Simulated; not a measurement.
Species: C$_{4}$H$_{9}$, charge 0, multiplicity 2. SMILES: [CH2]CCC
Geometry: optimised at B3LYP-D3(BJ)/def2-TZVP.

Wanted: enthalpy of formation at 298 K, in kcal/mol. Conventions: open shells spin-unrestricted; no dispersion term unless named; no spin-orbit coupling; six Cartesian d functions in 6-31G* and its kin unless marked 5d; non-relativistic. Ab initio and DFT rows: single points at B3LYP-D3(BJ) geometries, with unscaled harmonic terms from B3LYP/6-31G* at its own minima, enthalpies of formation by atomisation with measured atoms.

```csv
species,coefficient,"E at B3LYP/6-31G*, Eh","E at wB97X-V/def2-TZVPD, Eh","H(298 K) - E, kcal/mol"
[CH2]CCC,+1,-157.78496,-157.79022,78.32
C atom,-4,-37.84628,-37.84665,-
H atom,-9,-0.50027,-0.50049,-
```

The atoms take no thermal term, since their enthalpies of formation at 0 K are used: the result is the sum of coefficient times E, plus the molecule's thermal term, plus number times (enthalpy of formation minus H(298) - H(0)) over the atoms. Measured values of the atoms (G2/97 table in ASE), kcal/mol:

```tsv
atom	number	enthalpy of formation of the gas at 0 K	H(298) - H(0) of the element's standard state
C	4	169.98	0.25
H	9	51.63	1.01
```

 1 Eh = 627.5095 kcal/mol.

### Question
Work the quantity out at each level.

### Answer

- B3LYP/6-31G*: the sum of coefficient times E is -1.89741 Eh, or -1190.64 kcal/mol; the thermal terms add 78.32; the atoms' measured terms add 1134.50. Result: 22.2 kcal/mol.
- wB97X-V/def2-TZVPD: the sum of coefficient times E is -1.89921 Eh, or -1191.77 kcal/mol; the thermal terms add 78.32; the atoms' measured terms add 1134.50. Result: 21.0 kcal/mol.
